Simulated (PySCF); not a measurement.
Donors bound to In(F)3. Gas-phase values, no solvent. One relaxed conformer stands for each flexible species; it need not be the lowest. Strings in code marks are SMILES.

These are PySCF with B3LYP-D3(BJ)/def2-TZVP // PBE0-D4/def2-SVP values and carry that method's errors. All candidates: neutral, multiplicity 1. B3LYP has the VWN-RPA correlation part, as in Gaussian. Delta-SCF ions had no search for a lower state. 

- HOMO–LUMO gap: 8.33 eV
- HOMO: -7.65 eV
- vertical ionisation energy (Delta-SCF): 10.86 eV

Question: Which member has these values?
A. [In(F)3(H2O)]
B. [In(F)3(CH3OH)]
C. [In(F)3(CH3CN)]
D. `CO`

Answer: D, `CO`. The others give [In(F)3(H2O)]: 7.36 eV, -10.27 eV, 12.76 eV; [In(F)3(CH3CN)]: 7.62 eV, -9.51 eV, 11.95 eV; [In(F)3(CH3OH)]: 7.08 eV, -9.81 eV, 12.10 eV
